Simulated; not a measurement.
The input, for the program:

```yaml
crystal:
  periodic: [false, false, false]
  atoms:
    - {symbol: Hf, position_ang: [0.000207, 0.001041, 0.199129]}
    - {symbol: N, position_ang: [-0.002977, -0.015102, -2.138850]}
    - {symbol: H, position_ang: [0.053699, 0.872813, -2.785038]}
    - {symbol: H, position_ang: [-0.049078, -0.847211, -2.755235]}
basis:
  gaussian: {orbitals: def2-SVP}
total_charge: 1
magnetization: {spin_polarized: true, initial_magnetization: 4}
hamiltonian: {xc: {name: B3LYP}}
```

```sh
$ dft run in.yaml --threads 1 --pin off --events-out ev --progress --plain --max-ram 2393MiB
```

Output:

```
627 factors; their error is unknown
mean field evaluation 1: about -2806.7508 eV, gradient 4.5e1 eV
mean field evaluation 2: about -2767.8195 eV, gradient 8.3e1 eV
mean field evaluation 4: about -2815.9961 eV, gradient 3.3e0 eV
mean field evaluation 8: about -2816.0693 eV, gradient 2.0e-1 eV
mean field evaluation 16: about -2816.5685 eV, gradient 1.3e-1 eV
mean field evaluation 32: about -2816.5729 eV, gradient 1.8e-5 eV
mean field evaluation 64: about -2816.5728 eV, gradient 1.9e-2 eV
mean field -2816.57291995 eV, -103.5071456665 hartree, gradient 3.7e-6 eV, S^2 6.003446; 6 other end points of the search recorded, 0 dependent functions left out
reference -2816.57312292 eV, -103.5071531256 hartree; 12, 8 occupied and 44, 48 virtual orbitals, 627 factors
Total energy: -2816.57312292 eV, -103.5071531256 hartree
```

Ran on 1 thread of Arm Neoverse V2, shared host: 23 s wall, 0.2 GiB peak host memory.
